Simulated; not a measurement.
in.yaml

```yaml
crystal:
  periodic: [false, false, false]
  atoms:
    - {symbol: W, position_ang: [0.000000, 0.000000, 0.000000]}
    - {symbol: H, position_ang: [-0.007297, 1.280271, 1.274036]}
    - {symbol: H, position_ang: [-0.009498, -1.274056, 1.280237]}
    - {symbol: H, position_ang: [0.009498, 1.274056, -1.280237]}
    - {symbol: H, position_ang: [0.007297, -1.280271, -1.274036]}
basis:
  gaussian: {orbitals: def2-TZVP}
total_charge: 1
magnetization: {spin_polarized: false, initial_magnetization: 7}
correlation: {active_space: {ras: {orbitals: [1, 7, 52], electrons: 10, max_holes: 2, max_particles: 2}, fixed_orbitals: true}}
scf: {lower_state_search: off}
```

```sh
$ dft run in.yaml --threads 1 --pin off --events-out ev --progress --plain --max-ram 2393MiB
```

Q: One thing in this input was set wrong on purpose, beside settings that are merely unusual. What is the gravest fault, and what does the program do?

A: Electron count of the space is wrong. How the run ends: stopped by an error.
```
these checks for a lower state are left out or cut short: stability, starts, cluster_reference, orbital_swaps, neighbouring_geometries, increment
572 factors; integrals over basis functions are off by at most 1.1e-3 eV
mean field evaluation 1: about -1852.3721 eV, gradient 1.5e1 eV
mean field evaluation 2: about -1852.3888 eV, gradient 1.5e1 eV
mean field evaluation 4: about -1853.7802 eV, gradient 2.3e0 eV
mean field evaluation 8: about -1853.8100 eV, gradient 1.1e-1 eV
mean field evaluation 16: about -1853.8101 eV, gradient 4.1e-4 eV
mean field evaluation 32: about -1853.9441 eV, gradient 1.7e-3 eV
mean field -1853.94413113 eV, -68.1311901705 hartree, gradient 2.4e-6 eV, S^2 15.750000; 0 other end points of the search recorded, 0 dependent functions left out
reference -1853.94413113 eV, -68.1311901705 hartree; 12, 5 occupied and 52, 59 virtual orbitals, 572 factors
Error: 10 electrons in 60 orbitals form no window around the highest filled level of the reference
```

Run time: the calculation behind this (5 atoms in its input) lasted 0.54 s of wall time on one thread of Arm Neoverse V2. The host was shared, so the time is rough. The program was a development build.
